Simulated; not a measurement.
# AlNH2 (singlet): trial inputs and their diagnosis at distance Al1–H3 = 1.251 Å

3 inputs are run for AlNH2 (singlet) as typed; the log has to tell whether the result can be used and what must change.

Computed with an electronic-structure code, Gaussian basis. Level: the settings change from run to run.

25 further runs of the same task are left out: 2 for a mislabelled method, 14 that didn't finish, 9 set aside as unsound or not needed.

## (1) What is computed

The geometry derives from a PBE0/def2-TZVP stationary point (not a proven minimum). One bond is set to the value named and the two fragments are kept rigid.

4 atoms, charge 0, spin multiplicity 1.

Atoms are counted from 1 here; the program's logs count them from 0.

Bond lengths: Al1–N2 1.614 Å, Al1–H3 1.251 Å, N2–H4 0.997 Å. Angles: N2–Al1–H3 173.6°, Al1–N2–H4 169.2°.

## (2) Input 1

in.yaml reads:

```yaml
crystal:
  periodic: [false, false, false]
  atoms:
    - {symbol: Al, position_ang: [0.000000, -0.015283, 0.741050]}
    - {symbol: N, position_ang: [0.000000, 0.043951, -0.871836]}
    - {symbol: H, position_ang: [0.000000, 0.078899, 1.988500]}
    - {symbol: H, position_ang: [0.000000, -0.107567, -1.857713]}
basis:
  gaussian: {orbitals: 6-31G}
correlation: {method: fic_mrcisd_q, electrons: outside_noble_gas, active_space: {window: {electrons: 2, orbitals: 2}, places: [1, 2]}}
accuracy: high
```

Run with:

```sh
> dft run in.yaml --threads 1 --pin off --events-out ev --progress --plain --max-ram 2393MiB
```

The program printed:

```text
Error: invalid value for `correlation.active_space`: name one of window, places and ras
```

Run time: 0.03 s. Hardware: 1 thread of Arm Neoverse V1, shared host.

**Diagnosis.** The run was refused. The active space is defined twice. To mend it, keep one definition.

## (3) Input 2

in.yaml reads:

```yaml
crystal:
  periodic: [false, false, false]
  atoms:
    - {symbol: Al, position_ang: [0.000000, -0.015283, 0.741050]}
    - {symbol: N, position_ang: [0.000000, 0.043951, -0.871836]}
    - {symbol: H, position_ang: [0.000000, 0.078899, 1.988500]}
    - {symbol: H, position_ang: [0.000000, -0.107567, -1.857713]}
basis:
  gaussian: {orbitals: cc-pVDZ}
correlation: {method: sc_nevpt2, electrons: outside_noble_gas, active_space: {window: {electrons: 2, orbitals: 2}, places: [1, 2]}}
```

The command is unchanged.

The program printed:

```text
Error: invalid value for `correlation.active_space`: name one of window, places and ras
```

Wall time 0.03 s (1 thread of Arm Neoverse V1, shared host).

**Diagnosis.** The run was refused. The active space is defined twice. Fix: keep one definition.

## (4) Input 3

in.yaml reads:

```yaml
crystal:
  periodic: [false, false, false]
  atoms:
    - {symbol: Al, position_ang: [0.000000, -0.015283, 0.741050]}
    - {symbol: N, position_ang: [0.000000, 0.043951, -0.871836]}
    - {symbol: H, position_ang: [0.000000, 0.078899, 1.988500]}
    - {symbol: H, position_ang: [0.000000, -0.107567, -1.857713]}
basis:
  gaussian: {orbitals: cc-pVDZ}
hamiltonian: {xc: pbe}
correlation: {active_space: {window: {electrons: 2, orbitals: 2}}}
```

The command is unchanged.

The program printed:

```text
Error: invalid value for `correlation.active_space`: it starts from restricted Hartree–Fock orbitals; set hamiltonian.xc: hf without magnetization.spin_polarized
```

Wall time 0.03 s (1 thread of Arm Neoverse V1, shared host).

**Diagnosis.** The run was refused. An active space is asked on a functional's orbitals. Fix: start from Hartree-Fock.

## (5) Summary

```tsv
input	level	ended	cause	time
1	MRCISD+Q(2,2)/6-31G	refused	the active space is defined twice	0.03 s
2	NEVPT2(2,2)/cc-pVDZ	refused	the active space is defined twice	0.03 s
3	CASSCF(2,2)/cc-pVDZ	refused	an active space is asked on a functional's orbitals	0.03 s
```

3 refused.
